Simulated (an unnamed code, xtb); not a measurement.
# Relative energy of two isomers of C3H4O2

We compare I, `O=C1CCO1`, a singlet, with II, `O=CCC=O`, a singlet. Both are isolated molecules in the gas phase, relaxed with PBE-D3(BJ)/def2-SVP; the shapes shown needn't be the lowest conformers.

I (Å):

```xyz
9

C    -0.4875    2.0249   -2.2847
C     1.0337    1.9315   -2.1111
C     0.6727    0.8905   -1.0418
O    -1.2736    2.6300   -2.9560
O    -0.7564    1.0803   -1.3115
H     1.5066    2.8680   -1.7579
H     1.5690    1.5629   -3.0073
H     0.9765   -0.1546   -1.2496
H     0.9137    1.1573    0.0063
```

II (Å):

```yaml
atoms:
  - { symbol: C, position_ang: [-0.2403, -1.2969, 1.8934] }
  - { symbol: C, position_ang: [-0.6992, -0.3919, 0.7507] }
  - { symbol: C, position_ang: [0.3719, 0.6042, 0.3394] }
  - { symbol: O, position_ang: [-0.5195, -2.4715, 1.9768] }
  - { symbol: O, position_ang: [0.9933, 1.2727, 1.1409] }
  - { symbol: H, position_ang: [0.3897, -0.7633, 2.6643] }
  - { symbol: H, position_ang: [-1.0872, -0.9997, -0.0893] }
  - { symbol: H, position_ang: [-1.5439, 0.2066, 1.1650] }
  - { symbol: H, position_ang: [0.5736, 0.6735, -0.7714] }
```

Estimate E(II) − E(I) at the level CCSD(T)/def2-SVP + ΔMP2/def2-TZVPP.

Calculated at CCSD(T)/def2-SVP + ΔMP2/def2-TZVPP: E(II) − E(I) = +8.8 kcal/mol, so structure I lies lower.

Level by level:

```csv
level,geometry,E(II) − E(I) (kcal/mol),departure from the last row (kcal/mol),"job, with rough time for the two"
GFN2-xTB,GFN2-xTB,+23.8,+15.0,optimisation
HF/STO-3G,GFN2-xTB,+28.5,+19.7,"single point, 0.16 s"
r2SCAN-D4/def2-SVP,GFN2-xTB,+11.5,+2.7,"single point, 1.8 s"
PBE-D3(BJ)/def2-SVP,PBE-D3(BJ)/def2-SVP,+11.5,+2.6,"optimisation, 11 s"
HF/def2-SVP,PBE-D3(BJ)/def2-SVP,+3.9,−4.9,part of the CCSD(T) run
MP2/def2-SVP,PBE-D3(BJ)/def2-SVP,+6.9,−1.9,part of the CCSD(T) run
CCSD(T)/def2-SVP,PBE-D3(BJ)/def2-SVP,+5.4,−3.4,single point
CCSD(T)/def2-SVP + ΔMP2/def2-TZVPP,PBE-D3(BJ)/def2-SVP,+8.8,,"single point, 10 s"
```

As drawn, II has 1 C=O in place of 2 C–O. Structure I has a 4-membered ring, II no ring.

None of the levels shown reverses the order. The largest departure from CCSD(T)/def2-SVP + ΔMP2/def2-TZVPP is that of HF/STO-3G, 19.7 kcal/mol. The last row adds to CCSD(T) the change of the MP2 difference between the two basis sets, here +3.4 kcal/mol, a large step that makes the value less sure.

With harmonic frequencies from PBE-D3(BJ)/def2-SVP (ideal gas, rigid rotor, one conformer each, 298.15 K, 1 atm): on the last row, ΔE + ΔZPE = +6.5, ΔH = +7.4, ΔG = +5.2 kcal/mol.

The correlated steps freeze 5 core orbitals. Mirror images aren't counted in ΔG. Programs: unnamed code, xtb 6.7.1; the last row on 4 threads of Arm Neoverse V1 on a shared host.
